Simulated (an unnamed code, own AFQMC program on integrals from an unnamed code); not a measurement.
## The Al2–S3 bond of CH₄AlBrS, singlet, worked out

```xyz
8

C    -0.0583    1.1642   -0.1824
Al   -0.3975   -0.7464   -0.1043
S     0.9844   -2.2318    0.7006
Br   -2.3441   -1.6038   -0.8699
H    -0.2015    1.5372   -1.2097
H    -0.7775    1.7029    0.4568
H     0.9574    1.4348    0.1443
H     1.9293   -1.3142    1.0089
```

The molecule and both fragments are relaxed with PBE0/def2-SVP; the fragments keep their bonds.

Basis def2-TZVP. Only valence electrons are correlated. AFQMC by an in-house program on the Cholesky factors that the unnamed code writes for its CCSD(T) run. ph-AFQMC/CISD is guided by a CISD state made of CCSD amplitudes; releasing the constraint for a short imaginary time cuts its bias at the price of noise, slowly where states lie close. Error bars are statistical, one sigma. No spin–orbit coupling.

Total energies in eV. CBS is CCSD(T) at the limit of def2-TZVPP/QZVPP (extrapolated itself); the highest rung of each member is named.

Cautions: inner d shell frozen; no relativity below Rb; no spin-orbit coupling; CH₄AlBrS (singlet): the released value is read at 0.90 1/Eh with a noise of 25 meV, more than in the cases checked (meV from the phaseless value at times in 1/Eh: 2 ± 13 at 0.21, -3 ± 13 at 0.42, -17 ± 15 at 0.63, -11 ± 25 at 0.90); CH₃AlBr (doublet): the released value is read at 1.50 1/Eh with a noise of 11 meV, more than in the cases checked (meV from the phaseless value at times in 1/Eh: -7 ± 8 at 0.24, -10 ± 8 at 0.51, -15 ± 8 at 0.99, -18 ± 11 at 1.50).

```csv
member,count,CCSD(T)/def2-TZVP,highest rung in def2-TZVP,which,CCSD(T)/CBS
"CH₃AlBr, doublet",+1,-77673.7355,-77673.7968 ± 0.0109,released AFQMC,-77677.3395
HS (doublet),+1,-10837.6309,-10837.6591,CCSDT(Q),-10838.7805
"CH₄AlBrS, singlet",-1,-88515.4877,-88515.5491 ± 0.0249,released AFQMC,-88520.4130
```

Problem. Work out the best estimate of the bond energy: the CCSD(T)/CBS difference plus the step from CCSD(T) to the highest rung.

Solution. Sums with the counts: CCSD(T)/CBS 4.2930 eV, highest rung 4.0932 eV, CCSD(T)/def2-TZVP 4.1213 eV. The step is 4.0932 − 4.1213 = -0.0281 eV, so the best estimate is 4.2930 + (-0.0281) = 4.2649 eV, with sampling noise 0.027 eV. The step is under twice that noise, so its sign is open. The basis set is worth 0.172 eV of it. Zero-point, core-correlation and spin–orbit terms aren't in it. Past Ne the Hartree–Fock part of each CBS total tends to overshoot, since the cores don't follow the formula; that largely cancels in the difference.

Best estimates are given only where the step beyond CCSD(T) is under 0.3 eV and no member's determinant is very poor (T1 over 0.05, or 0.07 for open shells, ⟨S²⟩ too high by 0.3, two states mixed), so the hardest cases are missing from such tables.

CCSDT and higher add their correlation energy to the determinant of the CCSD(T) run, since their own runs factorise the integrals more tightly (a shift of under 2 meV). Each member of a difference takes its own highest rung, so a best estimate needn't equal the limit plus the step of one row. Released energies are given only where the last usable release times agree within the noise; a slower fall can still hide under it.

Cost, on AMD EPYC 7R13 (Zen 3): PBE/def2-TZVP in the unnamed code (2 runs), 3.2 to 6.5 s each on one thread; CCSD(T)/def2-TZVP in the unnamed code (2 runs), 2.9 to 8.5 s each on one NVIDIA H100 GPU, with one thread; PBE0/def2-TZVP in the unnamed code (2 runs), 4.8 to 11 s each on one thread. The hosts and some GPUs were shared, and the unnamed code was a development build.
